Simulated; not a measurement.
Spin states of AlH, started from a rough parent molecule geometry. Each multiplicity (1, 3) was relaxed separately from this start (or a copy with other small noise):

```xyz
2

Al     0.4625     0.1301    -0.6569
H     -0.4625    -0.1301     0.6569
```

Charge 0. Energies are electronic, without zero-point terms. Runs at multiplicity 5 are not shown (unconverged, doubtful or too high), so this orders the listed states alone. The multiplicity alone is fixed; the spatial state is the one that the search reached.

**Question.** Give the order of the spin states from B3LYP (VWN5)/def2-TZVP (unrestricted).

**Answer.** Singlet < triplet. The singlet lies lowest; the triplet follows 43.7 kcal/mol above it.

```json
[
 {"state": "singlet", "ΔE (kcal/mol)": "0.0", "<S²>": "0.00", "point group": "C∞v", "bonding": "same bonds", "Hessian": "minimum"},
 {"state": "triplet", "ΔE (kcal/mol)": "43.7", "<S²>": "2.00", "point group": "C∞v", "bonding": "same bonds", "Hessian": "minimum"}
]
```

- singlet: Bonds (Å): Al1–H2 1.662.
- triplet: Bond lengths (Å): Al1–H2 1.607.
